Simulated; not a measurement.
# triplet H3S+ at 6 levels

Wanted: a comparison of 6 runs (U-r2SCAN0/6-31G, UB2PLYP/3-21G, UBHLYP/6-31G, UCAM-B3LYP/6-31G, UHSE06/3-21G, UCCSDT/3-21G) of triplet H3S+. 

Program for the calculation: unnamed code.

9 further runs of the same task are left out: 7 that didn't finish, 2 set aside as unsound or not needed.

## Step 1: The molecule

H3S+ has 4 atoms, charge +1, and is taken as a triplet. SMILES of the parent species: `[SH3+]`. The shape is that of a GFN2-xTB optimisation. That shape belongs to the parent species and isn't relaxed for this state.

Bond lengths: S1–H2 1.356 Å, S1–H3 1.355 Å, S1–H4 1.355 Å. Angles: H2–S1–H3 93.7°, H2–S1–H4 93.7°, H3–S1–H4 93.7°.

## Step 2: A single-point energy at U-r2SCAN0/6-31G (run 1)

Contents of in.yaml:

```yaml
crystal:
  periodic: [false, false, false]
  atoms:
    - symbol: S
      position_ang: [0.301620, -0.100910, -0.445950]
    - symbol: H
      position_ang: [0.848020, 0.280920, 0.734350]
    - symbol: H
      position_ang: [-0.494150, -1.037930, 0.125030]
    - symbol: H
      position_ang: [-0.655500, 0.857920, -0.413440]
basis:
  gaussian:
    orbitals: 6-31G
total_charge: 1
magnetization:
  spin_polarized: true
  initial_magnetization: 2
hamiltonian:
  xc: {name: r2SCAN0}
accuracy: high
```

Run with:

```console
dft run in.yaml --threads 1 --pin off --max-ram 2610MiB --events-out events.jsonl --progress --plain --runs-dir runs
```

Standard output:

```text
Warning: RAYON_NUM_THREADS=1 ignored (pool sized by the plan → 1); use --threads N
Functional definition: r2SCAN0
  name "r2SCAN0"
  parameter a = 0.25
  parameter k0 = 0.174
  parameter k1 = 0.065
  parameter a1 = 4.9479
  exchange = (1 - a)*r2scan_x(k0 = k0, k1 = k1, a1 = a1) + a*exact_x
  correlation = r2scan_c
410 factors; integrals over basis functions are off by at most 3.6e-9 eV
mean field evaluation 1: about -10863.1574 eV, gradient 7.4e0 eV
mean field evaluation 2: about -10863.4666 eV, gradient 4.4e0 eV
mean field evaluation 4: about -10863.6028 eV, gradient 1.9e-1 eV
mean field evaluation 8: about -10863.5967 eV, gradient 2.0e-2 eV
mean field evaluation 16: about -10863.5973 eV, gradient 8.4e-3 eV
mean field evaluation 32: about -10863.5973 eV, gradient 2.5e-7 eV
mean field evaluation 64: about -10862.7455 eV, gradient 4.0e0 eV
mean field -10863.59732008 eV, -399.2298379023 hartree, gradient 8.7e-8 eV, S^2 2.004443; 4 other end points of the search recorded, 0 dependent functions left out
reference -10863.59732091 eV, -399.2298379328 hartree; 10, 8 occupied and 9, 11 virtual orbitals, 410 factors
Total energy: -10863.59732091 eV, -399.2298379328 hartree
```

It took 9.6 s on 1 thread of Arm Neoverse V2, shared host; peak memory 0.16 GiB.

## Step 3: A single-point energy at UB2PLYP/3-21G (run 2)

Contents of run.yaml:

```yaml
crystal:
  periodic: [false, false, false]
  atoms:
    - {symbol: S, position_ang: [0.301620, -0.100910, -0.445950]}
    - {symbol: H, position_ang: [0.848020, 0.280920, 0.734350]}
    - {symbol: H, position_ang: [-0.494150, -1.037930, 0.125030]}
    - {symbol: H, position_ang: [-0.655500, 0.857920, -0.413440]}
basis:
  gaussian:
    orbitals: 3-21G.json
total_charge: 1
magnetization:
  spin_polarized: true
  initial_magnetization: 2
hamiltonian:
  xc: {name: B2PLYP}
correlation:
  frozen_orbitals: {H: 0, S: 5}
accuracy: high
```

The basis set 3-21G is read from a file made from the Basis Set Exchange's data (not shown).

Run with:

```console
dft run run.yaml --threads 1 --pin off --max-ram 2610MiB --events-out events.jsonl --progress --plain --runs-dir runs
```

Standard output:

```text
Warning: RAYON_NUM_THREADS=1 ignored (pool sized by the plan → 1); use --threads N
Functional definition: B2PLYP
  name "B2PLYP"
  parameter a = 0.53
  parameter c = 0.27
  exchange = (1 - a)*b88_x + a*exact_x
  correlation = (1 - c)*lyp_c + c*(mp2_os + mp2_ss)
362 factors; integrals over basis functions are off by at most 4.2e-9 eV
mean field evaluation 1: about -10806.2270 eV, gradient 6.6e0 eV
mean field evaluation 2: about -10806.2283 eV, gradient 6.6e0 eV
mean field evaluation 4: about -10806.5488 eV, gradient 6.0e-1 eV
mean field evaluation 8: about -10806.5610 eV, gradient 4.4e-2 eV
mean field evaluation 16: about -10806.5611 eV, gradient 7.8e-3 eV
mean field evaluation 32: about -10806.5591 eV, gradient 3.1e-1 eV
mean field evaluation 64: about -10806.5640 eV, gradient 3.1e-8 eV
mean field -10806.56551563 eV, -397.1339577461 hartree, gradient 9.4e-8 eV, S^2 2.004191; 4 other end points of the search recorded, 0 dependent functions left out
5 core orbitals not correlated: weight in the atoms' cores, before any rotation towards them, 1.000 or more for the frozen orbitals, at most 0.000 for the correlated occupied ones
reference -10806.56553153 eV, -397.1339583305 hartree; 5, 3 occupied and 9, 11 virtual orbitals, 362 factors
second order -1.90516531 eV of doubles, -0.00000000 eV of singles
Total energy: -10807.07992616 eV, -397.1528619846 hartree
```

Wall time 3.6 s (1 thread of Arm Neoverse V2, shared host); peak memory 0.11 GiB.

## Step 4: The energy at UBHLYP/6-31G (run 3)

Contents of in.yaml:

```yaml
basis:
  gaussian:
    orbitals: 6-31G
crystal:
  periodic: [false, false, false]
  atoms:
    - {symbol: S, position_ang: [0.301620, -0.100910, -0.445950]}
    - {symbol: H, position_ang: [0.848020, 0.280920, 0.734350]}
    - {symbol: H, position_ang: [-0.494150, -1.037930, 0.125030]}
    - {symbol: H, position_ang: [-0.655500, 0.857920, -0.413440]}
total_charge: 1
magnetization:
  spin_polarized: true
  initial_magnetization: 2
hamiltonian:
  xc: {name: BHLYP}
accuracy: high
```

Run with:

```console
dft run in.yaml --threads 1 --pin off --max-ram 2610MiB --events-out events.jsonl --progress --plain --runs-dir runs
```

Standard output:

```text
Warning: RAYON_NUM_THREADS=1 ignored (pool sized by the plan → 1); use --threads N
Functional definition: BHLYP
  name "BHLYP"
  parameter a = 0.5
  exchange = (1 - a)*b88_x + a*exact_x
  correlation = lyp_c
410 factors; integrals over basis functions are off by at most 3.6e-9 eV
mean field evaluation 1: about -10863.9009 eV, gradient 6.5e0 eV
mean field evaluation 2: about -10864.1895 eV, gradient 2.8e0 eV
mean field evaluation 4: about -10864.2525 eV, gradient 2.2e-1 eV
mean field evaluation 8: about -10864.2536 eV, gradient 9.4e-3 eV
mean field evaluation 16: about -10864.2537 eV, gradient 8.8e-4 eV
mean field evaluation 32: about -10864.2543 eV, gradient 5.3e-6 eV
mean field evaluation 64: about -10864.2543 eV, gradient 2.5e-2 eV
mean field -10864.25429085 eV, -399.2539811326 hartree, gradient 8.9e-8 eV, S^2 2.003581; 4 other end points of the search recorded, 0 dependent functions left out
reference -10864.25430937 eV, -399.2539818133 hartree; 10, 8 occupied and 9, 11 virtual orbitals, 410 factors
Total energy: -10864.25430937 eV, -399.2539818133 hartree
```

Run time: 4.2 s. Hardware: 1 thread of Arm Neoverse V2, shared host; peak memory 0.1 GiB.

Runs 4 to 5 aren't shown in full; the table further down has their settings and results.

## Step 5: A single-point energy at UCCSDT/3-21G (run 6)

Contents of in.yaml:

```yaml
crystal:
  periodic: [false, false, false]
  atoms:
    - symbol: S
      position_ang: [0.301620, -0.100910, -0.445950]
    - symbol: H
      position_ang: [0.848020, 0.280920, 0.734350]
    - symbol: H
      position_ang: [-0.494150, -1.037930, 0.125030]
    - symbol: H
      position_ang: [-0.655500, 0.857920, -0.413440]
basis:
  gaussian:
    orbitals: 3-21G.json
total_charge: 1
magnetization:
  spin_polarized: true
  initial_magnetization: 2
correlation:
  method: ccsdt
  frozen_orbitals: {H: 0, S: 5}
accuracy: high
scf:
  omitted_lower_state_checks: [cluster_reference, increment]
```

The basis set 3-21G is read from a file made from the Basis Set Exchange's data (not shown).

Run with:

```console
dft run in.yaml --threads 1 --pin off --max-ram 2610MiB --events-out events.jsonl --progress --plain --runs-dir runs
```

Standard output:

```text
Warning: RAYON_NUM_THREADS=1 ignored (pool sized by the plan → 1); use --threads N
[... 13 lines left out ...]
5 core orbitals not correlated: weight in the atoms' cores, before any rotation towards them, 1.000 or more for the frozen orbitals, at most 0.000 for the correlated occupied ones
[... 57 lines left out ...]
Total energy: -10795.20341136 eV, -396.7164081157 hartree
Checks for a lower state left out: cluster_reference, increment
```

It took 1 s on 1 thread of Arm Neoverse V2, shared host.

## Step 6: All runs side by side

```
run             level  frozen core orbitals  energy (Eh)   ⟨S²⟩  wall time
  1   U-r2SCAN0/6-31G                     –  -399.229838  2.004      9.6 s
  2     UB2PLYP/3-21G                     5  -397.152862  2.004      3.6 s
  3      UBHLYP/6-31G                     –  -399.253982  2.004      4.2 s
  4  UCAM-B3LYP/6-31G                     –  -399.267245  2.003      9.9 s
  5      UHSE06/3-21G                     –  -397.175426  2.003       13 s
  6      UCCSDT/3-21G                     5  -396.716408  2.011        1 s
```

## Step 7: Results

| quantity | value |
| --- | --- |
| run 6: total energy | -396.71641 Eh |
| run 6: correlation energy (5 core orbitals frozen) | -77.4 mEh |
| run 6: ⟨S²⟩ of the reference determinant | 2.011 |
| run 6: T1 diagnostic | 0.053 |

**Reading.** Totals of different functionals can't be ranked against each other. All runs together took 42 s, the longest 13 s.
